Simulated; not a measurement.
Born–Oppenheimer molecular dynamics of C4H6 + H3N (14 atoms, charge 0, multiplicity 1). It starts from a relaxed structure.

All numbers below come from RKS B3LYP-D4/6-31G*.

* ensemble: NVT, Langevin thermostat
* time step: 0.5 fs
* steps asked: 166
* set temperature: 500 K
* friction: 0.05 /fs
* seed: 716535

Frames 2.5 fs apart, positions in Å, forces in eV/Å.

Velocities at 10 fs (Å/ps):

```
N 1.42 0.75 -4.95
H 21.76 -31.14 21.34
H -8.61 0.79 12.43
H -7.30 16.16 2.61
C -0.33 -4.94 1.07
C -9.67 2.00 6.54
C -6.42 2.82 -9.36
C 1.60 3.64 -0.84
H -4.33 -14.16 23.68
H 1.65 -13.97 2.30
H 7.85 -6.74 -13.75
H 10.72 9.26 -23.96
H -18.67 20.64 -5.04
H 1.28 -11.45 17.62
```

```xyz
14
Properties=species:S:1:pos:R:3:forces:R:3 time_fs=10 energy_less_start_eV=0.503 T=287
N 0.298 -0.295 -3.265 -0.49 0.28 1.17
H -0.393 -0.699 -2.610 0.42 0.21 -0.38
H -0.237 0.165 -3.973 -0.63 0.75 -0.42
H 0.688 -1.053 -3.772 0.72 -1.24 -0.35
C -0.447 -0.796 2.899 -0.19 0.77 -0.52
C -0.320 0.194 2.026 0.98 1.82 -0.26
C 0.221 0.134 0.687 -1.18 -1.74 -0.29
C 0.366 1.145 -0.162 0.97 0.31 -0.67
H -0.594 -1.784 2.572 0.45 -1.54 -0.04
H -0.422 -0.499 3.908 -0.73 -0.27 1.46
H -0.420 1.221 2.398 0.21 -0.07 0.14
H 0.456 -0.889 0.359 0.06 0.29 -0.11
H 0.202 2.166 0.163 -0.23 0.20 -0.12
H 0.819 0.968 -1.151 -0.36 0.26 0.40
14
Properties=species:S:1:pos:R:3:forces:R:3 time_fs=12.5 energy_less_start_eV=0.447 T=470
N 0.303 -0.297 -3.272 -0.95 0.38 1.22
H -0.326 -0.753 -2.570 0.40 0.75 -0.85
H -0.263 0.182 -3.973 -0.29 0.08 0.36
H 0.692 -1.053 -3.775 0.85 -1.22 -0.70
C -0.445 -0.810 2.898 -0.39 -0.97 0.48
C -0.336 0.197 2.037 1.30 -0.05 -1.34
C 0.194 0.137 0.672 -0.93 -1.28 0.12
C 0.370 1.152 -0.161 -0.13 1.83 0.45
H -0.572 -1.886 2.626 0.64 0.94 0.14
H -0.420 -0.548 3.953 -0.66 -0.33 0.13
H -0.386 1.205 2.374 -0.05 0.88 0.71
H 0.495 -0.837 0.277 -0.15 -0.14 0.28
H 0.138 2.217 0.125 0.18 -1.10 -0.36
H 0.800 0.951 -1.120 0.19 0.23 -0.63
14
Properties=species:S:1:pos:R:3:forces:R:3 time_fs=15 energy_less_start_eV=0.592 T=271
N 0.310 -0.298 -3.280 -0.24 -0.56 -0.72
H -0.265 -0.773 -2.560 -0.03 0.67 -0.62
H -0.303 0.206 -3.978 0.61 -0.94 1.17
H 0.750 -1.096 -3.787 -0.33 0.83 0.21
C -0.448 -0.819 2.896 -0.44 -1.90 2.08
C -0.346 0.197 2.043 1.35 -0.27 -1.44
C 0.157 0.137 0.660 -0.12 -0.88 -0.54
C 0.373 1.165 -0.163 -0.34 1.32 -0.19
H -0.534 -1.950 2.682 0.53 2.01 -0.22
H -0.457 -0.632 4.015 -0.45 -0.03 -1.38
H -0.332 1.220 2.361 -0.25 0.52 0.77
H 0.527 -0.791 0.189 -0.48 -0.18 0.87
H 0.077 2.224 0.067 0.37 -0.99 -0.17
H 0.817 0.945 -1.140 -0.15 0.41 0.20
14
Properties=species:S:1:pos:R:3:forces:R:3 time_fs=17.5 energy_less_start_eV=0.617 T=261
N 0.312 -0.298 -3.291 1.31 -0.37 -1.28
H -0.216 -0.740 -2.574 -0.97 -0.17 0.76
H -0.308 0.212 -3.939 0.29 -0.65 0.39
H 0.778 -1.101 -3.781 -0.62 1.18 0.17
C -0.450 -0.825 2.895 -0.44 0.08 2.13
C -0.351 0.202 2.038 1.23 -0.36 -0.59
C 0.126 0.137 0.653 0.40 0.62 -1.14
C 0.384 1.183 -0.166 -0.62 0.18 -0.20
H -0.520 -1.890 2.723 0.34 -0.12 -1.04
H -0.508 -0.706 4.016 -0.23 0.58 -1.20
H -0.298 1.233 2.374 -0.38 0.02 0.53
H 0.528 -0.736 0.145 -0.42 -0.93 0.88
H 0.058 2.225 0.006 0.32 -0.45 0.16
H 0.829 0.950 -1.149 -0.22 0.41 0.46
14
Properties=species:S:1:pos:R:3:forces:R:3 time_fs=20 energy_less_start_eV=0.678 T=316
N 0.322 -0.293 -3.302 2.20 -0.93 1.35
H -0.215 -0.693 -2.562 -0.53 -0.29 0.62
H -0.278 0.184 -3.889 -1.59 1.15 -1.73
H 0.770 -1.061 -3.791 -0.09 0.06 -0.22
C -0.454 -0.835 2.900 -0.43 2.18 0.43
C -0.340 0.204 2.029 0.70 -0.32 1.03
C 0.108 0.143 0.652 0.95 1.31 -1.67
C 0.400 1.192 -0.174 -1.02 -0.89 0.41
H -0.514 -1.850 2.709 0.30 -2.07 -1.43
H -0.611 -0.738 3.970 -0.08 0.88 0.07
H -0.319 1.235 2.439 -0.31 -0.60 -0.15
H 0.489 -0.718 0.124 -0.30 -1.22 0.90
H 0.042 2.196 -0.050 0.12 0.64 0.49
H 0.832 0.965 -1.142 0.07 0.10 -0.10
14
Properties=species:S:1:pos:R:3:forces:R:3 time_fs=22.5 energy_less_start_eV=0.544 T=426
N 0.342 -0.291 -3.310 -1.97 1.94 1.68
H -0.266 -0.622 -2.519 0.95 0.02 -1.09
H -0.307 0.208 -3.939 0.53 -0.39 0.21
H 0.759 -1.031 -3.796 0.48 -1.59 -0.78
C -0.462 -0.840 2.901 -0.43 -0.61 -1.63
C -0.317 0.201 2.027 -0.03 0.00 1.57
C 0.099 0.154 0.639 1.10 0.65 -1.11
C 0.413 1.191 -0.183 -1.30 -0.25 0.22
H -0.505 -1.922 2.619 0.43 1.00 -0.26
H -0.726 -0.734 3.934 -0.02 0.62 0.54
H -0.374 1.226 2.478 -0.06 -0.80 -0.53
H 0.415 -0.758 0.146 -0.13 -0.80 0.74
H 0.025 2.193 -0.114 0.21 0.59 0.83
H 0.830 1.011 -1.156 0.25 -0.40 -0.39
14
Properties=species:S:1:pos:R:3:forces:R:3 time_fs=25 energy_less_start_eV=0.598 T=491
N 0.358 -0.287 -3.319 -1.10 1.33 -1.91
H -0.269 -0.528 -2.557 0.32 -0.85 0.09
H -0.328 0.218 -3.980 1.55 -0.91 0.94
H 0.740 -1.091 -3.860 -0.77 0.43 0.90
C -0.474 -0.849 2.894 -0.67 -0.96 -1.49
C -0.310 0.196 2.028 -0.30 -0.78 0.58
C 0.098 0.174 0.621 1.03 -1.54 0.13
C 0.420 1.190 -0.188 -0.68 0.43 -1.43
H -0.481 -1.951 2.535 0.30 1.91 0.63
H -0.841 -0.683 3.923 0.44 -0.05 -0.55
H -0.435 1.174 2.457 -0.07 0.61 0.13
H 0.370 -0.827 0.226 -0.09 0.34 0.41
H 0.030 2.189 -0.116 0.17 0.65 0.99
H 0.849 1.073 -1.200 -0.14 -0.62 0.57
14
Properties=species:S:1:pos:R:3:forces:R:3 time_fs=27.5 energy_less_start_eV=0.668 T=596
N 0.368 -0.277 -3.334 1.21 -0.65 -2.73
H -0.263 -0.479 -2.610 -0.84 -1.10 1.60
H -0.260 0.201 -3.979 0.22 0.38 -0.34
H 0.624 -1.163 -3.888 -0.59 1.38 1.49
C -0.491 -0.869 2.880 -0.91 1.60 -0.48
C -0.303 0.189 2.041 -0.42 -0.77 -0.46
C 0.100 0.181 0.608 0.77 -2.77 1.46
C 0.424 1.193 -0.190 -0.31 0.71 -1.75
H -0.443 -1.874 2.466 0.12 -0.18 0.56
H -0.957 -0.616 3.887 0.94 -0.90 -1.24
H -0.509 1.137 2.461 -0.08 1.31 0.40
H 0.316 -0.890 0.318 0.06 1.17 -0.19
H 0.067 2.201 -0.043 0.21 0.46 0.82
H 0.866 1.119 -1.212 -0.37 -0.65 0.85
14
Properties=species:S:1:pos:R:3:forces:R:3 time_fs=30 energy_less_start_eV=0.695 T=573
N 0.388 -0.265 -3.356 0.28 -1.41 0.99
H -0.304 -0.479 -2.634 0.21 0.05 0.37
H -0.165 0.228 -3.996 -0.96 1.59 -1.44
H 0.461 -1.161 -3.844 0.47 -0.21 0.11
C -0.518 -0.884 2.860 -0.50 2.61 -0.54
C -0.294 0.179 2.050 -1.11 1.79 -0.38
C 0.107 0.173 0.601 0.56 -0.99 1.91
C 0.425 1.203 -0.209 -1.29 0.10 1.29
H -0.391 -1.842 2.420 -0.02 -1.25 0.45
H -1.013 -0.579 3.814 0.71 -1.28 -0.54
H -0.573 1.172 2.490 0.49 -0.61 -0.47
H 0.263 -0.891 0.405 0.48 0.18 -1.08
H 0.086 2.210 0.061 0.48 -0.12 0.21
H 0.869 1.119 -1.171 0.20 -0.46 -0.87
14
Properties=species:S:1:pos:R:3:forces:R:3 time_fs=32.5 energy_less_start_eV=0.877 T=461
N 0.403 -0.252 -3.369 -2.64 0.25 1.63
H -0.363 -0.478 -2.628 1.50 1.21 -0.91
H -0.125 0.340 -4.044 0.41 -0.16 0.48
H 0.321 -1.152 -3.788 0.73 -1.28 -1.17
C -0.541 -0.891 2.843 0.71 1.38 -2.26
C -0.287 0.184 2.059 -1.25 1.73 -0.70
C 0.108 0.160 0.609 0.76 1.11 1.20
C 0.423 1.212 -0.224 -1.26 -1.43 2.59
H -0.334 -1.872 2.426 -0.28 -0.32 0.69
H -1.043 -0.595 3.725 -0.23 -0.89 1.36
H -0.602 1.177 2.499 0.58 -0.82 -0.57
H 0.236 -0.879 0.423 0.54 -0.84 -1.34
H 0.146 2.187 0.194 0.50 0.05 -0.50
H 0.870 1.090 -1.190 -0.07 -0.01 -0.50
14
Properties=species:S:1:pos:R:3:forces:R:3 time_fs=35 energy_less_start_eV=0.813 T=476
N 0.405 -0.237 -3.381 -2.86 -0.78 0.13
H -0.357 -0.426 -2.651 1.17 1.15 -0.47
H -0.093 0.451 -4.037 0.83 -1.21 0.93
H 0.239 -1.180 -3.810 0.84 0.86 -0.55
C -0.551 -0.892 2.817 0.73 0.86 -1.78
C -0.296 0.201 2.054 -0.58 -0.61 -1.26
C 0.109 0.163 0.625 1.23 -0.81 -0.18
C 0.425 1.208 -0.226 -0.60 -2.20 1.81
H -0.292 -1.908 2.497 -0.30 0.26 0.24
H -1.095 -0.668 3.692 -0.26 -0.48 1.42
H -0.593 1.144 2.459 -0.09 0.83 0.27
H 0.235 -0.934 0.389 0.12 1.19 -0.64
H 0.230 2.152 0.286 0.40 0.46 -0.92
H 0.856 1.040 -1.245 -0.63 0.47 1.00
14
Properties=species:S:1:pos:R:3:forces:R:3 time_fs=37.5 energy_less_start_eV=0.593 T=661
N 0.397 -0.234 -3.386 -0.27 -1.98 -1.60
H -0.299 -0.316 -2.678 -0.69 0.09 1.34
H -0.017 0.487 -3.981 0.20 -0.03 -0.32
H 0.201 -1.170 -3.901 0.72 1.94 0.61
C -0.556 -0.886 2.790 -0.51 -0.46 0.80
C -0.305 0.219 2.048 -0.28 -1.81 -1.14
C 0.112 0.174 0.636 1.05 -2.01 -0.47
C 0.425 1.191 -0.205 -0.14 -1.28 0.90
H -0.292 -1.964 2.579 -0.23 1.40 -0.33
H -1.158 -0.781 3.729 0.91 0.02 -0.60
H -0.612 1.146 2.434 -0.36 1.39 0.58
H 0.231 -0.919 0.308 -0.16 1.58 0.05
H 0.371 2.150 0.284 0.09 0.77 -0.62
H 0.791 1.007 -1.235 -0.32 0.40 0.79
```

Of the whole run (83 fs, mean temperature of the second half 482 K): A run of 0.083 ps of so small a system gives no equilibrium averages.

Run time: 7.8 min on 2 threads of Arm Neoverse N1, with other jobs on the host, peak memory 0.16 GiB.
